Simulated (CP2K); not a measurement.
**BLYP-D3(BJ)/DZVP-MOLOPT-SR-GTH (core potential) run of C3H8S (2-propanethiol)**

Aim: the energy change on altering one bond length of C3H8S (2-propanethiol) at BLYP-D3(BJ)/DZVP-MOLOPT-SR-GTH (core potential), from 2 runs. 

The results are computed with CP2K 2026.2.

1 further run of the same task is left out (set aside as unsound or not needed).

**1. The structure to begin with**

The species is C3H8S (12 atoms), meant as a singlet with charge 0. SMILES: `CC(C)S`. Geometry: relaxed at PBE0-D4/def2-TZVP. This is one conformer, not always the lowest.

Bond lengths: C1–C2 1.518 Å, C2–C3 1.518 Å, C2–S4 1.822 Å, C1–H5 1.090 Å, C1–H6 1.094 Å, C1–H7 1.094 Å, C2–H8 1.095 Å, C3–H9 1.095 Å, C3–H10 1.094 Å, C3–H11 1.090 Å, S4–H12 1.344 Å. Some angles: C1–C2–C3 112.3°, C1–C2–S4 111.9°, C3–C2–S4 111.9°, C1–C2–H8 109.0°, C3–C2–H8 109.0°, S4–C2–H8 102.2°, C2–C1–H5 111.4°, C2–C1–H6 110.6°, C2–C1–H7 110.4°, C2–C3–H9 110.4°.

**2. The energy at BLYP-D3(BJ)/DZVP-MOLOPT-SR-GTH (core potential)**

calc.inp reads:

```
&GLOBAL
   PROJECT calc
   RUN_TYPE ENERGY
   PRINT_LEVEL MEDIUM
&END GLOBAL

&FORCE_EVAL
   METHOD Quickstep
   &DFT
      BASIS_SET_FILE_NAME BASIS_MOLOPT
      POTENTIAL_FILE_NAME GTH_POTENTIALS
      &QS
         METHOD GPW
         EPS_DEFAULT 1.0E-10
      &END QS
      &MGRID
         CUTOFF 400
         REL_CUTOFF 50
         NGRIDS 4
      &END MGRID
      &POISSON
         PERIODIC NONE
         POISSON_SOLVER MULTIPOLE
      &END POISSON
      &SCF
         SCF_GUESS ATOMIC
         EPS_SCF 1.0E-06
         MAX_SCF 80
         ADDED_MOS 5
         &DIAGONALIZATION
            ALGORITHM STANDARD
         &END DIAGONALIZATION
         &MIXING
            METHOD DIRECT_P_MIXING
            ALPHA 0.4
         &END MIXING
      &END SCF
      &XC
         &XC_FUNCTIONAL BLYP
         &END XC_FUNCTIONAL
         &VDW_POTENTIAL
            POTENTIAL_TYPE PAIR_POTENTIAL
            &PAIR_POTENTIAL
               TYPE DFTD3(BJ)
               PARAMETER_FILE_NAME dftd3.dat
               REFERENCE_FUNCTIONAL BLYP
               R_CUTOFF 15
            &END PAIR_POTENTIAL
         &END VDW_POTENTIAL
      &END XC
      &PRINT
         &MOMENTS
            PERIODIC F
            REFERENCE COM
            MAX_MOMENT 1
         &END MOMENTS
         &MO ON
            ENERGIES T
            OCCUPATION_NUMBERS T
            NDIGITS 6
            &EACH
               QS_SCF 0
            &END EACH
            ADD_LAST NUMERIC
         &END MO
         &HIRSHFELD OFF
         &END HIRSHFELD
      &END PRINT
   &END DFT
   &SUBSYS
      &CELL
         ABC 10.2 10.7 10.3
         PERIODIC NONE
      &END CELL
      &COORD
         UNIT bohr
         C     -1.3572013     1.7069896    -1.2198182
         C      0.4331252    -0.4943524    -0.8014328
         C      1.8885923    -0.2628609     1.6588016
         S     -1.1786222    -3.5262289    -1.0588135
         H     -2.3549767     1.5320010    -3.0141132
         H     -2.7667480     1.7931611     0.2893171
         H     -0.3172850     3.4946705    -1.2137711
         H      1.7761536    -0.5792011    -2.3740629
         H      2.9653582     1.5027102     1.6975410
         H      0.5937519    -0.2462313     3.2696041
         H      3.1955269    -1.8362469     1.9082454
         H     -2.7319771    -3.1889128     0.9225643
      &END COORD
      &TOPOLOGY
         &CENTER_COORDINATES
         &END CENTER_COORDINATES
      &END TOPOLOGY
      &KIND C
         BASIS_SET DZVP-MOLOPT-SR-GTH-q4
         POTENTIAL GTH-BLYP-q4
      &END KIND
      &KIND S
         BASIS_SET DZVP-MOLOPT-SR-GTH-q6
         POTENTIAL GTH-BLYP-q6
      &END KIND
      &KIND H
         BASIS_SET DZVP-MOLOPT-SR-GTH-q1
         POTENTIAL GTH-BLYP-q1
      &END KIND
   &END SUBSYS
&END FORCE_EVAL
```

Started as:

```console
OMP_NUM_THREADS=1 cp2k.psmp calc.inp > calc.out
```

The log of the run (excerpt; [...] marks lines left out):

```text
CP2K| version string:                                       CP2K version 2026.2
[...]
 GLOBAL| Method name                                                        CP2K
[...]
 GLOBAL| Run type                                                         ENERGY
[...]
 DFT| Spin restricted Kohn-Sham (RKS) calculation                            RKS
 DFT| Multiplicity                                                             1
[...]
 DFT| Charge                                                                   0
[...]
 FUNCTIONAL| BECKE88:
 FUNCTIONAL| LYP:
[...]
 QS| Method:                                                                 GPW
[...]
 QS| Density cutoff [a.u.]:                                                200.0
[...]
 QS| Relative density cutoff [a.u.]:                                        25.0
[...]
                             - Atoms:                                         12
[...]
                             - Spherical basis functions:                     92
[...]
 Number of electrons:                                                         26
[...]
     1 P_Mix/Diag. 0.40E+00    1.0     0.89341745       -30.7431670074 -3.07E+01
[...]
    13 DIIS/Diag.  0.66E-06    1.1     0.00000049       -31.9228367235 -3.69E-13
  *** SCF run converged in    13 steps ***
[...]
  Overlap energy of the core charge distribution:               0.00000209723615
  Self energy of the core charge distribution:                -75.51631242478531
  Core Hamiltonian energy:                                     22.23181910286459
  Hartree energy:                                              31.66881524810618
  Exchange-correlation energy:                                -10.28733016363567
  Dispersion energy:                                           -0.01983058324325
  Total energy:                                               -31.92283672345731
[...]
                     Mulliken Population Analysis
 #  Atom  Element  Kind  Atomic population                           Net charge
       1     C        1          4.228724                             -0.228724
       2     C        1          4.082655                             -0.082655
       3     C        1          4.228946                             -0.228946
       4     S        2          5.985704                              0.014296
       5     H        3          0.929303                              0.070697
       6     H        3          0.933221                              0.066779
       7     H        3          0.929715                              0.070285
       8     H        3          0.917526                              0.082474
       9     H        3          0.929900                              0.070100
      10     H        3          0.933108                              0.066892
      11     H        3          0.929280                              0.070720
      12     H        3          0.971918                              0.028082
[...]
  Dipole moment [Debye]
    X=  0.2667120E+00 Y=  0.1258158E+01 Z=  0.5571009E+00  Total=      1.4015911
 ENERGY| Total FORCE_EVAL ( QS ) energy [hartree]            -31.922836723457312
[...]
```

It took 16 s on 1 thread of Arm Neoverse V2, shared host; peak memory 0.88 GiB.

**3. The distorted shape, same level**

job.inp reads:

```
&GLOBAL
   PROJECT job
   RUN_TYPE ENERGY
   PRINT_LEVEL MEDIUM
&END GLOBAL
&FORCE_EVAL
   METHOD Quickstep
   &DFT
      BASIS_SET_FILE_NAME BASIS_MOLOPT
      POTENTIAL_FILE_NAME GTH_POTENTIALS
      &QS
         METHOD GPW
         EPS_DEFAULT 1.0E-10
      &END QS
      &MGRID
         CUTOFF 400
         REL_CUTOFF 50
         NGRIDS 4
      &END MGRID
      # cluster boundary conditions
      &POISSON
         PERIODIC NONE
         POISSON_SOLVER MULTIPOLE
      &END POISSON
      # self-consistent field
      &SCF
         SCF_GUESS ATOMIC
         EPS_SCF 1.0E-06
         MAX_SCF 50
         &OT
            MINIMIZER DIIS
            PRECONDITIONER FULL_SINGLE_INVERSE
         &END OT
         &OUTER_SCF
            EPS_SCF 1.0E-06
            MAX_SCF 10
         &END OUTER_SCF
      &END SCF
      &XC
         &XC_FUNCTIONAL BLYP
         &END XC_FUNCTIONAL
         &VDW_POTENTIAL
            POTENTIAL_TYPE PAIR_POTENTIAL
            &PAIR_POTENTIAL
               TYPE DFTD3(BJ)
               PARAMETER_FILE_NAME dftd3.dat
               REFERENCE_FUNCTIONAL BLYP
               R_CUTOFF 15
            &END PAIR_POTENTIAL
         &END VDW_POTENTIAL
      &END XC
      # extra output
      &PRINT
         &MOMENTS
            PERIODIC F
            REFERENCE COM
            MAX_MOMENT 1
         &END MOMENTS
         &MO_CUBES
            NLUMO 5
            NHOMO -1
            WRITE_CUBE F
         &END MO_CUBES
         &HIRSHFELD OFF
         &END HIRSHFELD
      &END PRINT
   &END DFT
   &SUBSYS
      &CELL
         ABC 10.2 10.7 10.4
         PERIODIC NONE
      &END CELL
      &COORD
         UNIT bohr
         C     -2.0286663     1.7494102    -0.4335599
         C     -0.2383398    -0.4519318    -0.0151745
         C      1.2171272    -0.2204403     2.4450599
         S     -1.8500872    -3.4838084    -0.2725552
         H     -3.0264417     1.5744215    -2.2278548
         H     -3.4382131     1.8355817     1.0755754
         H     -0.9887501     3.5370911    -0.4275127
         H      1.7761536    -0.5792011    -2.3740629
         H      2.2938932     1.5451308     2.4837993
         H     -0.0777131    -0.2038107     4.0558625
         H      2.5240618    -1.7938263     2.6945038
         H     -3.4034421    -3.1464923     1.7088226
      &END COORD
      &TOPOLOGY
         &CENTER_COORDINATES
         &END CENTER_COORDINATES
      &END TOPOLOGY
      &KIND C
         BASIS_SET DZVP-MOLOPT-SR-GTH-q4
         POTENTIAL GTH-BLYP-q4
      &END KIND
      &KIND S
         BASIS_SET DZVP-MOLOPT-SR-GTH-q6
         POTENTIAL GTH-BLYP-q6
      &END KIND
      &KIND H
         BASIS_SET DZVP-MOLOPT-SR-GTH-q1
         POTENTIAL GTH-BLYP-q1
      &END KIND
   &END SUBSYS
&END FORCE_EVAL
```

Started as:

```console
OMP_NUM_THREADS=1 cp2k.psmp -i job.inp > job.out 2>&1
```

The log of the run (excerpt; [...] marks lines left out):

```text
CP2K| version string:                                       CP2K version 2026.2
[...]
 GLOBAL| Method name                                                        CP2K
[...]
 GLOBAL| Run type                                                         ENERGY
[...]
 DFT| Spin restricted Kohn-Sham (RKS) calculation                            RKS
 DFT| Multiplicity                                                             1
[...]
 DFT| Charge                                                                   0
[...]
 FUNCTIONAL| BECKE88:
 FUNCTIONAL| LYP:
[...]
 QS| Method:                                                                 GPW
[...]
 QS| Density cutoff [a.u.]:                                                200.0
[...]
 QS| Relative density cutoff [a.u.]:                                        25.0
[...]
                             - Atoms:                                         12
[...]
                             - Spherical basis functions:                     92
[...]
 Number of electrons:                                                         26
[...]
     1 OT DIIS     0.80E-01    1.0     0.14445074       -28.9003309593 -2.89E+01
[...]
    29 OT DIIS     0.80E-01    1.0     0.00000083       -31.8505470272 -2.73E-10
  *** SCF run converged in    29 steps ***
[...]
  Overlap energy of the core charge distribution:               0.00000183274633
  Self energy of the core charge distribution:                -75.51631242478531
  Core Hamiltonian energy:                                     21.96349521044185
  Hartree energy:                                              31.90195056696752
  Exchange-correlation energy:                                -10.17816341466632
  Dispersion energy:                                           -0.02151879787478
  Total energy:                                               -31.85054702717071
[...]
  Dipole moment [Debye]
    X=  0.1589834E+00 Y=  0.1286750E+01 Z=  0.6984862E+00  Total=      1.4727134
[...]
 HOMO - LUMO gap [eV] :    4.911079
 ENERGY| Total FORCE_EVAL ( QS ) energy [hartree]            -31.850547027170705
[...]
```

Wall time 34 s (1 thread of Arm Neoverse V2, shared host); peak memory 0.88 GiB.

**4. What came out**

Level: BLYP-D3(BJ)/DZVP-MOLOPT-SR-GTH (core potential).

```
                                                         quantity          value
                                        first shape: total energy   -31.92284 Eh
                                       first shape: dipole moment         1.40 D
                                         first shape: HOMO energy       -5.01 eV
                                         first shape: LUMO energy        0.58 eV
                                       first shape: HOMO–LUMO gap        5.59 eV
                                   first shape: dispersion energy  -52.07 kJ/mol
                                    distorted shape: total energy   -31.85055 Eh
                                   distorted shape: dipole moment         1.47 D
                                     distorted shape: HOMO energy       -5.02 eV
                                     distorted shape: LUMO energy       -0.11 eV
                                   distorted shape: HOMO–LUMO gap        4.91 eV
                               distorted shape: dispersion energy  -56.50 kJ/mol
energy change with the C2–H8 bond stretched from 1.095 to 1.643 Å       1.967 eV
```

With the C2–H8 bond stretched from 1.095 to 1.643 Å the energy rises by 1.97 eV (190 kJ/mol). The first shape isn't relaxed at this level, so the change isn't measured from a minimum.
